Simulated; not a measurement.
A set of related cells and their volume per atom.

Cell A: Li (bcc, Im-3m), 1 atom in the cell, k-point mesh 24×24×24 on the run's own vectors.
```xyz
1
Lattice="-1.6623 1.6623 1.6623 1.6623 -1.6623 1.6623 1.6623 1.6623 -1.6623" Properties=species:S:1:pos:R:3 pbc="T T T"
Li     0.0000     0.0000     0.0000
```

Cell B: Li (fcc, Fm-3m), 1 atom in the cell; this is a structure built by hand that this text hasn't matched to a measured one, k-point mesh 24×24×24 on the run's own vectors.
```yaml
crystal:
  lattice:
    - [0.00000, 2.09179, 2.09179]
    - [2.09179, 0.00000, 2.09179]
    - [2.09179, 2.09179, 0.00000]
  atoms:
    - { symbol: Li, position: [0.00000, 0.00000, 0.00000] }
```

Cell C: Li (R-3m), 3 atoms in the cell; this is a structure built by hand that this text hasn't matched to a measured one, k-point mesh 22×22×22 on the run's own vectors.
```
CELL_PARAMETERS angstrom
     -1.47694     2.55814     0.00000
     -2.95389     0.00000     0.00000
     -1.47694     0.85271     7.25852
ATOMIC_POSITIONS crystal
  Li 0.00000 0.00000 0.00000
  Li 0.22224 0.22224 0.33328
  Li 0.77776 0.77776 0.66672
```

Cell D: Li (hcp, P6₃/mmc), 2 atoms in the cell; this is a structure built by hand that this text hasn't matched to a measured one, k-point mesh 24×24×12 on the run's own vectors.
```xyz
2
Lattice="2.9559 0.0000 0.0000 -1.4780 2.5599 0.0000 0.0000 0.0000 4.8410" Properties=species:S:1:pos:R:3 pbc="T T T"
Li     0.0000     1.7066     3.6308
Li     1.4780     0.8533     1.2103
```

Computed with an electronic-structure code (plane waves, PAW), the program's default PAW set. Each column's cells are at rest at that level; the coordinates printed above are the PBE+D3(BJ) ones. The structures are the rest points that the relaxations reached, not proven lowest. The meshes named are those of the closing points.

Values (Å³):

```tsv
cell	PBE+D3(BJ)	r2SCAN+D4 (own geometry)
A	18.37	20.93
B	18.31	20.90
C	18.28	20.91
D	18.32	20.91
```

With PBE+D3(BJ) the value is lowest for C and highest for A. With r2SCAN+D4 (own geometry) the value ranges only from 20.90 to 20.93 Å³ across the cells.

The program is a code for electronic structure.
